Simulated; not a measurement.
# H₃NSi, SMILES N[SiH]: an active-space calculation

Program: the program's Python interface.

`cas_h3nsi.py`:
```python
import dft as az
from ase import Atoms

atoms = Atoms(["N", "Si", "H", "H", "H"], positions=[
    (-0.2074, -0.6667, 0.4289),
    (0.4737, 0.9001, 0.5943),
    (0.2725, -1.2105, -0.2086),
    (-1.0805, -0.5159, -0.0567),
    (0.5916, 1.4193, -0.7993),
])
geometry = az.Crystal.molecule_from_ase(atoms)

model = (
    geometry.calculation()
    .basis(gaussian="cc-pVDZ")
    .correlation(active_electrons=2, active_orbitals=2)
)
for method in ["sc_nevpt2"]:
    summary = (model if method is None else model.correlation(method)).run().report
    space = summary["configurations"]
    state = space["states"][0]
    print(method or "casscf", f"total {summary['free_energy_ev'] / 27.211386246:.6f} Ha, active-space state {state['energy']['hartree']:.6f} Ha, mean field {summary['reference_energy_ev'] / 27.211386246:.6f} Ha")
    print("  determinants", state["n_determinants"], " natural occupations", [round(n, 3) for n in space["natural_occupations"]])
print("effectively unpaired electrons, sum of min(n, 2 - n):", round(sum(min(n, 2 - n) for n in space["natural_occupations"]), 3))
```

```console
$ python cas_h3nsi.py
sc_nevpt2 total -345.323694 Ha, active-space state -345.087483 Ha, mean field -345.065297 Ha
  determinants 4  natural occupations [1.896, 0.104]
effectively unpaired electrons, sum of min(n, 2 - n): 0.208
```

Caveats:
- Total energies depend on the basis set; only differences at equal settings carry meaning.
- The geometry is a force-field or estimated start, not a minimum of this method, and the basis set is short of its limit. The active space starts as a window about the frontier orbitals and is then optimised, not chosen by chemistry.
- Wall time of the script: 1.6 s on 1 thread of Arm Neoverse N1, with other jobs on the host, peak memory 0.16 GiB.
